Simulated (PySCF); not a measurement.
PySCF input (HF/def2-TZVPD):

```python
from pyscf import gto, scf, dft

mol = gto.M(
    atom='''
    N    -0.00000000   -0.00000000   -0.67553048
    O     0.00000000    0.00000000    0.59108917
    ''',
    basis='def2-tzvpd',
    charge=-1,
    spin=2,
    symmetry='C2v',
    verbose=4,
)

mf = scf.UHF(mol).density_fit(auxbasis='def2-universal-jkfit')
mf.conv_tol = 1e-9
mf.max_cycle = 100
mf.max_memory = 1500
mf.kernel()
if not mf.converged:
    mf = mf.newton()
    mf.kernel(mf.make_rdm1())
mf.analyze()
```

Output:

```
PySCF version 2.14.0

[INPUT] verbose = 4
[INPUT] num. atoms = 2
[INPUT] num. electrons = 16
[INPUT] charge = -1
[INPUT] spin (= nelec alpha-beta = 2S) = 2
[INPUT] symmetry C2v subgroup None
[INPUT] Mole.unit = angstrom
[INPUT] Symbol           X                Y                Z      unit          X                Y                Z       unit  Magmom
[INPUT]  1 N      0.000000000000   0.000000000000  -0.675530480000 AA    0.000000000000   0.000000000000  -1.276567595996 Bohr   0.0
[INPUT]  2 O      0.000000000000   0.000000000000   0.591089170000 AA    0.000000000000   0.000000000000   1.116996646496 Bohr   0.0

nuclear repulsion = 23.3960714343252
point group symmetry = Coov, use subgroup C2v
symmetry origin: [0. 0. 0.]
symmetry axis x: [1. 0. 0.]
symmetry axis y: [0. 1. 0.]
symmetry axis z: [0. 0. 1.]
num. orbitals of irrep A1 = 35
num. orbitals of irrep A2 = 8
num. orbitals of irrep B1 = 17
num. orbitals of irrep B2 = 17
number of shells = 27
number of NR pGTOs = 107
number of NR cGTOs = 77
basis = def2-tzvpd
ecp = {}

******** <class 'pyscf.df.df_jk.DFSymAdaptedUHF'> ********
method = DFSymAdaptedUHF
initial guess = minao
damping factor = 0
level_shift factor = 0
DIIS = <class 'pyscf.scf.diis.CDIIS'>
diis_start_cycle = 1
diis_space = 8
diis_damp = 0
SCF conv_tol = 1e-09
SCF conv_tol_grad = None
SCF max_cycles = 100
direct_scf = False
number electrons alpha = 9  beta = 7
Freeze 0 electrons in irreps []
    16 free electrons in irreps A1 A2 B1 B2
Set gradient conv threshold to 3.16228e-05
******** <class 'pyscf.df.df.DF'> ********
auxbasis = def2-universal-jkfit
init E= -128.993545322136
alpha HOMO (B1) = -0.0840658555605527  LUMO (A1) = 0.10239626130462
beta  HOMO (A1) = -0.472823052667692  LUMO (B2) = -0.0840658555605529

WARN: HOMO -0.0840658555605527 >= LUMO -0.0840658555605529

WARN: alpha-B1 HOMO -0.0840658555605527 > system LUMO -0.0840658555605529

WARN: alpha-B2 HOMO -0.0840658555605529 > system LUMO -0.0840658555605529

WARN: beta-B1 LUMO -0.0840658555605527 < system HOMO -0.0840658555605527

[...]
beta  HOMO (B1) = -0.178950987599079  LUMO (A1) = 0.272151761577568
  HOMO = -0.0932156124132  LUMO = 0.271419570605  gap/eV = 9.92223
Extra cycle  E= -129.288200797996  delta_E= -2.74e-11  |g|= 5.1e-06  |ddm|= 7.31e-06
converged SCF energy = -129.288200797996  <S^2> = 2.0538347  2S+1 = 3.0356777
**** SCF Summaries ****
Total Energy =                        -129.288200797996183
Nuclear Repulsion Energy =              23.396071434325215
One-electron Energy =                 -229.014774827891188
Two-electron Energy =                   76.330502595569769
Two-electron Coulomb Energy =           91.336118330564616
DFT Exchange-Correlation Energy =      -15.005615734994848
HOMO-LUMO gap [eV] =                     9.922228721588910
Wave-function symmetry = A2
alpha occupancy for each irrep:     A1   A2   B1   B2
                                     5    0    2    2
beta  occupancy for each irrep:     A1   A2   B1   B2
                                     5    0    1    1
**** MO energy ****
alpha MO #1 (A1 #1), energy= -20.292698202961 occ= 1
alpha MO #2 (A1 #2), energy= -15.3306529833119 occ= 1
alpha MO #3 (A1 #3), energy= -1.15907742135183 occ= 1
alpha MO #4 (A1 #4), energy= -0.669259099353667 occ= 1
alpha MO #5 (B1 #1), energy= -0.367936159962459 occ= 1
alpha MO #6 (B2 #1), energy= -0.367936159962459 occ= 1
alpha MO #7 (A1 #5), energy= -0.30478550470481 occ= 1
alpha MO #8 (B1 #2), energy= -0.0932156124131871 occ= 1
alpha MO #9 (B2 #2), energy= -0.0932156124131874 occ= 1
alpha MO #10 (A1 #6), energy= 0.271419570605282 occ= 0
alpha MO #11 (B1 #3), energy= 0.307245831612786 occ= 0
alpha MO #12 (B2 #3), energy= 0.307245831612784 occ= 0
alpha MO #13 (A1 #7), energy= 0.330784152843876 occ= 0
alpha MO #14 (A1 #8), energy= 0.397873767818695 occ= 0
alpha MO #15 (A1 #9), energy= 0.632050413445494 occ= 0
alpha MO #16 (A2 #1), energy= 0.632050413445443 occ= 0
alpha MO #17 (B1 #4), energy= 0.633196312280782 occ= 0
alpha MO #18 (B2 #4), energy= 0.633196312280778 occ= 0
alpha MO #19 (A1 #10), energy= 0.658515087877822 occ= 0
alpha MO #20 (A1 #11), energy= 0.725414282133571 occ= 0
alpha MO #21 (A1 #12), energy= 0.791111045738771 occ= 0
alpha MO #22 (B1 #5), energy= 0.802949392954604 occ= 0
alpha MO #23 (B2 #5), energy= 0.802949392954597 occ= 0
alpha MO #24 (A1 #13), energy= 0.811618628477389 occ= 0
alpha MO #25 (A2 #2), energy= 0.811618628477415 occ= 0
alpha MO #26 (B1 #6), energy= 0.856712815127988 occ= 0
alpha MO #27 (B2 #6), energy= 0.856712815127984 occ= 0
alpha MO #28 (A1 #14), energy= 0.924014874706096 occ= 0
alpha MO #29 (A1 #15), energy= 1.11911948839586 occ= 0
alpha MO #30 (A1 #16), energy= 1.25574817930477 occ= 0
alpha MO #31 (B1 #7), energy= 1.2731010216213 occ= 0
alpha MO #32 (B2 #7), energy= 1.27310102162128 occ= 0
alpha MO #33 (A1 #17), energy= 1.59426081039538 occ= 0
alpha MO #34 (A1 #18), energy= 1.70616834543473 occ= 0
alpha MO #35 (A2 #3), energy= 1.70616834543478 occ= 0
alpha MO #36 (B1 #8), energy= 1.81416588399848 occ= 0
alpha MO #37 (B2 #8), energy= 1.81416588399848 occ= 0
alpha MO #38 (A1 #19), energy= 2.105339113052 occ= 0
alpha MO #39 (A1 #20), energy= 2.30198286607797 occ= 0
alpha MO #40 (A2 #4), energy= 2.30198286607794 occ= 0
alpha MO #41 (B1 #9), energy= 2.4866935250513 occ= 0
alpha MO #42 (B2 #9), energy= 2.48669352505129 occ= 0
alpha MO #43 (A1 #21), energy= 2.78440428184798 occ= 0
alpha MO #44 (B1 #10), energy= 2.82416337407073 occ= 0
alpha MO #45 (B2 #10), energy= 2.82416337407073 occ= 0
alpha MO #46 (A1 #22), energy= 2.84956865123031 occ= 0
alpha MO #47 (A1 #23), energy= 3.41518405741358 occ= 0
alpha MO #48 (B1 #11), energy= 3.60267583522452 occ= 0
alpha MO #49 (B2 #11), energy= 3.60267583522452 occ= 0
alpha MO #50 (A1 #24), energy= 3.84127906914932 occ= 0
alpha MO #51 (A1 #25), energy= 4.42686873793421 occ= 0
alpha MO #52 (A1 #26), energy= 4.49154051007253 occ= 0
alpha MO #53 (A2 #5), energy= 4.49154051007252 occ= 0
alpha MO #54 (B1 #12), energy= 4.51019457414832 occ= 0
alpha MO #55 (B2 #12), energy= 4.51019457414829 occ= 0
alpha MO #56 (B1 #13), energy= 4.816090938453 occ= 0
alpha MO #57 (B2 #13), energy= 4.81609093845301 occ= 0
alpha MO #58 (A1 #27), energy= 5.26829374847615 occ= 0
alpha MO #59 (A2 #6), energy= 5.26829374847619 occ= 0
alpha MO #60 (A1 #28), energy= 5.33378876344118 occ= 0
alpha MO #61 (B1 #14), energy= 5.47916516532932 occ= 0
alpha MO #62 (B2 #14), energy= 5.47916516532931 occ= 0
alpha MO #63 (B1 #15), energy= 5.87586706932547 occ= 0
alpha MO #64 (B2 #15), energy= 5.8758670693255 occ= 0
alpha MO #65 (A1 #29), energy= 5.96199598502861 occ= 0
alpha MO #66 (A1 #30), energy= 6.19483846372821 occ= 0
alpha MO #67 (A2 #7), energy= 6.19483846372816 occ= 0
alpha MO #68 (B1 #16), energy= 7.00660882180965 occ= 0
alpha MO #69 (B2 #16), energy= 7.00660882180965 occ= 0
alpha MO #70 (A1 #31), energy= 7.19236493016678 occ= 0
alpha MO #71 (A2 #8), energy= 7.19236493016674 occ= 0
alpha MO #72 (B1 #17), energy= 7.61783292966085 occ= 0
alpha MO #73 (B2 #17), energy= 7.61783292966085 occ= 0
alpha MO #74 (A1 #32), energy= 7.80634585176712 occ= 0
alpha MO #75 (A1 #33), energy= 8.34256919260544 occ= 0
alpha MO #76 (A1 #34), energy= 33.3488295078303 occ= 0
alpha MO #77 (A1 #35), energy= 45.829896077552 occ= 0
beta  MO #1 (A1 #1), energy= -20.2612217117133 occ= 1
beta  MO #2 (A1 #2), energy= -15.2763969005083 occ= 1
beta  MO #3 (A1 #3), energy= -1.06166062162794 occ= 1
beta  MO #4 (A1 #4), energy= -0.481531054025069 occ= 1
beta  MO #5 (A1 #5), energy= -0.236306818343984 occ= 1
beta  MO #6 (B1 #1), energy= -0.178950987599079 occ= 1
beta  MO #7 (B2 #1), energy= -0.17895098759908 occ= 1
beta  MO #8 (A1 #6), energy= 0.272151761577568 occ= 0
beta  MO #9 (B1 #2), energy= 0.312026734039226 occ= 0
beta  MO #10 (B2 #2), energy= 0.312026734039227 occ= 0
beta  MO #11 (A1 #7), energy= 0.337193073032111 occ= 0
beta  MO #12 (A1 #8), energy= 0.39792755675974 occ= 0
beta  MO #13 (B1 #3), energy= 0.453887517881019 occ= 0
beta  MO #14 (B2 #3), energy= 0.453887517881018 occ= 0
beta  MO #15 (A1 #9), energy= 0.63794327057282 occ= 0
beta  MO #16 (A2 #1), energy= 0.637943270572779 occ= 0
beta  MO #17 (A1 #10), energy= 0.662794332119342 occ= 0
beta  MO #18 (B1 #4), energy= 0.690885991538903 occ= 0
beta  MO #19 (B2 #4), energy= 0.690885991538898 occ= 0
beta  MO #20 (A1 #11), energy= 0.727635289799245 occ= 0
beta  MO #21 (B1 #5), energy= 0.813836670772246 occ= 0
beta  MO #22 (B2 #5), energy= 0.81383667077224 occ= 0
beta  MO #23 (A1 #12), energy= 0.814908307403652 occ= 0
beta  MO #24 (A2 #2), energy= 0.814908307403654 occ= 0
beta  MO #25 (A1 #13), energy= 0.828204227790232 occ= 0
```
